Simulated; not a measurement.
input.yaml

```yaml
crystal:
  periodic: [false, false, false]
  atoms:
    - { symbol: Si, position_ang: [0.0, 0.0, 0.0] }
    - { symbol: H, position_ang: [0.0, 0.0, 1.71] }
    - { symbol: H, position_ang: [1.3768, 0.0, -0.4862] }
    - { symbol: H, position_ang: [-0.6877, 1.1914, -0.4862] }
    - { symbol: H, position_ang: [-0.6877, -1.1914, -0.4862] }
    - { symbol: Si, position_ang: [0.0, 0.0, 3.47] }
    - { symbol: H, position_ang: [-0.7436, -1.1581, 3.9574] }
    - { symbol: H, position_ang: [1.3747, -0.0649, 3.9574] }
    - { symbol: H, position_ang: [-0.6311, 1.223, 3.9574] }
magnetization:
  spin_polarized: true
  initial_magnetization: 1
basis:
  gaussian: { orbitals: "6-31G*" }
hamiltonian:
  xc: pbe0
  dispersion: d4
relax:
  f_tol: 0.15
  max_steps: 25
  restrain:
    - { distance: [1, 5], at: 2.66, k: 30.0 }
    - { distance: [0, 1], at: 1.46, k: 30.0 }
```

Launched with:

```bash
$ dft run input.yaml --threads 1 --pin off --max-ram 2048MiB --backend cpu --events-out ev --progress --plain --runs-dir out
```

Hardware: 1 thread of Arm Neoverse V1 (shared host).

Roughly how long does this run take, and how much memory?

18 s, with a peak of 0.13 GiB, for 6 ionic steps.
